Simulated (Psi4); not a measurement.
# C2H7Al (SMILES [CH3][AlH][CH3]): MP2/cc-pCVDZ (density fitting, density fitting for correlation, sweep point 2)

What is the vertical ionisation energy of C2H7Al at MP2/cc-pCVDZ (density fitting, density fitting for correlation, sweep point 2)? The job is set up through a Python script.

The calculation is run with Psi4 1.11.

**1. The structure to begin with**

C2H7Al: 10 atoms, total charge 0, spin state singlet. SMILES: `[CH3][AlH][CH3]`. The shape is that of a PBE0-D4/def2-TZVP optimisation.

Bond lengths: C1–Al2 1.954 Å, Al2–C3 1.954 Å, C1–H4 1.095 Å, C1–H5 1.092 Å, C1–H6 1.096 Å, Al2–H7 1.595 Å, C3–H8 1.093 Å, C3–H9 1.095 Å, C3–H10 1.096 Å. Some angles: C1–Al2–C3 121.2°, C1–Al2–H7 120.2°, C3–Al2–H7 118.5°, Al2–C1–H4 111.1°, Al2–C1–H5 113.4°, Al2–C1–H6 110.4°, Al2–C3–H8 113.4°, Al2–C3–H9 111.0°, Al2–C3–H10 110.5°, H4–C1–H5 108.0°.

**2. A single-point energy at MP2/cc-pCVDZ (density fitting, density fitting for correlation, sweep point 2)**

c2h7al.py reads:

```python
import psi4

psi4.set_memory('1600 MB')
psi4.set_num_threads(1)
psi4.core.set_output_file('psi4.out', False)

molecule = psi4.geometry("""
0 1
C     -1.219100     0.923600    -0.783300
Al     0.496800     0.021800    -0.536400
C      0.903900    -0.949000     1.109700
H     -2.054000     0.233200    -0.621200
H     -1.337000     1.368500    -1.773800
H     -1.340300     1.723700    -0.043600
H      1.605700     0.078800    -1.681200
H      0.069000    -0.980000     1.814000
H      1.201900    -1.980900     0.894300
H      1.756300    -0.490900     1.624500
symmetry c1
""")

psi4.set_options(dict(reference='rhf', puream=True, scf_type='df', num_frozen_docc=0))

e = psi4.energy("mp2/cc-pCVDZ")
print(f'total energy {e:.8f} hartree = {e * 27.211386:.5f} eV')
for k, v in sorted(psi4.core.scalar_variables().items()):
    print(f'{k:45s} {v:18.10f}')
```

Command:

```bash
$ python c2h7al.py
```

psi4.out:

```text
[...]
  Running in c1 symmetry.
[...]
  Nuclear repulsion =   96.450436935966493
[...]
  Multiplicity = 1
[...]
  Nalpha       = 16
  Nbeta        = 16
[...]
    Number of basis functions: 98
[...]
   @DF-RHF iter   1:  -321.58883584773702   -8.54271e-01   5.04145e-03 DIIS/ADIIS
[...]
   @DF-RHF iter  10:  -321.72951715969981   -7.38964e-12   4.86002e-09 DIIS
[...]
    Orbital Energies [Eh]
    ---------------------
    Doubly Occupied:
       1A    -58.454302     2A    -11.194737     3A    -11.194289
       4A     -4.869946     5A     -3.184673     6A     -3.182669
       7A     -3.182599     8A     -0.920551     9A     -0.909136
      10A     -0.544090    11A     -0.535840    12A     -0.531321
      13A     -0.528778    14A     -0.527041    15A     -0.402451
      16A     -0.395268
[...]
  @DF-RHF Final Energy:  -321.72951715969981
   => Energetics <=
    Nuclear Repulsion Energy =             96.4504369359664935
    One-Electron Energy =                -635.2445274144283758
    Two-Electron Energy =                 217.0645733187620010
    Total Energy =                       -321.7295171596998671
[...]
 Multipole Moments:
 ------------------------------------------------------------------------------------
     Multipole            Electronic (a.u.)      Nuclear  (a.u.)        Total (a.u.)
 ------------------------------------------------------------------------------------
 L = 1.  Multiply by 2.5417464519 to convert [e a0] to [Debye]
 Dipole X            :          1.3029569           -1.4775832           -0.1746263
 Dipole Y            :          0.0793815           -0.0876992           -0.0083177
 Dipole Z            :         -1.5242805            1.7012199            0.1769394
 Magnitude           :                                                    0.2487390
[...]
```

On the terminal:

```text
total energy -322.36740528 hartree = -8772.06390 eV
CURRENT CORRELATION ENERGY                         -0.6378881203
CURRENT ENERGY                                   -322.3674052800
CURRENT REFERENCE ENERGY                         -321.7295171597
CUSTOM SCS-MP2 CORRELATION ENERGY                  -0.6468454512
CUSTOM SCS-MP2 TOTAL ENERGY                      -322.3763626109
DD SOLVATION ENERGY                                 0.0000000000
HF KINETIC ENERGY                                 321.5589735921
HF POTENTIAL ENERGY                              -643.2884907518
HF TOTAL ENERGY                                  -321.7295171597
HF VIRIAL RATIO                                     2.0005303648
MP2 CORRELATION ENERGY                             -0.6378881203
MP2 DOUBLES ENERGY                                 -0.6378881203
MP2 OPPOSITE-SPIN CORRELATION ENERGY               -0.5010185512
MP2 SAME-SPIN CORRELATION ENERGY                   -0.1368695691
MP2 SINGLES ENERGY                                 -0.0000000000
MP2 TOTAL ENERGY                                 -322.3674052800
NUCLEAR REPULSION ENERGY                           96.4504369360
ONE-ELECTRON ENERGY                              -635.2445274144
PCM POLARIZATION ENERGY                             0.0000000000
PE ENERGY                                           0.0000000000
SCF ITERATION ENERGY                             -321.7295171597
SCF ITERATIONS                                     10.0000000000
SCF TOTAL ENERGY                                 -321.7295171597
SCS-MP2 CORRELATION ENERGY                         -0.6468454512
SCS-MP2 TOTAL ENERGY                             -322.3763626109
TWO-ELECTRON ENERGY                               217.0645733188
```

Run time: 2.6 s. Hardware: 1 thread of Intel Xeon 6975P-C (Granite Rapids), shared host; peak memory 0.37 GiB.

**3. The doublet cation**

calc.py reads:

```python
import psi4

psi4.set_memory(1600000000)
psi4.set_num_threads(1)
psi4.core.set_output_file('c2h7al.out', False)

m = psi4.geometry("""
1 2
C     -1.219100     0.923600    -0.783300
Al     0.496800     0.021800    -0.536400
C      0.903900    -0.949000     1.109700
H     -2.054000     0.233200    -0.621200
H     -1.337000     1.368500    -1.773800
H     -1.340300     1.723700    -0.043600
H      1.605700     0.078800    -1.681200
H      0.069000    -0.980000     1.814000
H      1.201900    -1.980900     0.894300
H      1.756300    -0.490900     1.624500
units angstrom
symmetry c1
""")

options = {'basis': 'cc-pCVDZ', 'reference': 'uhf', 'puream': True, 'scf_type': 'df', 'num_frozen_docc': 0, 'maxiter': 100}
psi4.set_options(options)

E = psi4.energy("mp2", molecule=m)
print('E =', round(E, 9))
```

Command:

```bash
$ python calc.py
```

c2h7al.out:

```text
[...]
  Running in c1 symmetry.
[...]
  Nuclear repulsion =   96.450436935966493
[...]
  Multiplicity = 2
[...]
  Nalpha       = 16
  Nbeta        = 15
[...]
    Number of basis functions: 98
[...]
   @DF-UHF iter   1:  -321.21707372245157   -4.82509e-01   4.72699e-03 DIIS/ADIIS
[...]
   @DF-UHF iter  18:  -321.36931842886185   -1.01750e-11   8.21587e-09 DIIS
[...]
   @S^2 Observed:                7.865480849E-01
[...]
    Orbital Energies [Eh]
    ---------------------
    Alpha Occupied:
       1A    -58.725669     2A    -11.410275     3A    -11.409374
       4A     -5.139885     5A     -3.457880     6A     -3.452400
       7A     -3.450166     8A     -1.131829     9A     -1.117707
      10A     -0.904191    11A     -0.743227    12A     -0.734852
      13A     -0.731525    14A     -0.727003    15A     -0.692162
      16A     -0.621177
    Alpha Virtual:
      17A     -0.138705    18A     -0.061768    19A     -0.043798
      20A      0.005077    21A      0.041832    22A      0.077662
      23A      0.080204    24A      0.089800    25A      0.102518
[...]
  @DF-UHF Final Energy:  -321.36931842886185
   => Energetics <=
    Nuclear Repulsion Energy =             96.4504369359664935
    One-Electron Energy =                -627.7620566571947620
    Two-Electron Energy =                 209.9423012923663237
    Total Energy =                       -321.3693184288619022
  UHF NO Occupations:
  HONO-2 :   14  A 1.9953687
  HONO-1 :   15  A 1.9866117
  HONO-0 :   16  A 1.0000000
  LUNO+0 :   17  A 0.0133883
  LUNO+1 :   18  A 0.0046313
[...]
 Multipole Moments:
 ------------------------------------------------------------------------------------
     Multipole            Electronic (a.u.)      Nuclear  (a.u.)        Total (a.u.)
 ------------------------------------------------------------------------------------
 L = 1.  Multiply by 2.5417464519 to convert [e a0] to [Debye]
 Dipole X            :          2.3339205           -1.4775832            0.8563373
 Dipole Y            :          0.1247643           -0.0876992            0.0370651
 Dipole Z            :         -2.5725397            1.7012199           -0.8713198
 Magnitude           :                                                    1.2222461
[...]
```

On the terminal:

```text
E = -321.990621391
```

Wall time 3.6 s (1 thread of Intel Xeon 6975P-C (Granite Rapids), shared host); peak memory 0.36 GiB.

**4. Results**

Level: MP2/cc-pCVDZ (density fitting, density fitting for correlation, sweep point 2).

```
                                                                  quantity          value
                                              singlet C2H7Al: total energy  -322.36741 Eh
                       singlet C2H7Al: HOMO energy (Hartree–Fock orbitals)      -10.76 eV
                       singlet C2H7Al: LUMO energy (Hartree–Fock orbitals)        1.89 eV
                     singlet C2H7Al: HOMO–LUMO gap (Hartree–Fock orbitals)       12.64 eV
                                        singlet C2H7Al: correlation energy     -637.9 mEh
                                              doublet cation: total energy  -321.99062 Eh
doublet cation: HOMO energy (Hartree–Fock orbitals) (highest over α and β)      -15.43 eV
 doublet cation: LUMO energy (Hartree–Fock orbitals) (lowest over α and β)       -8.71 eV
                                        doublet cation: correlation energy     -621.3 mEh
                         doublet cation: ⟨S²⟩ of the reference determinant          0.787
                        vertical ionisation energy (to the doublet cation)      10.253 eV
```

**Reading.** The vertical ionisation energy comes to 10.25 eV (236 kcal/mol).
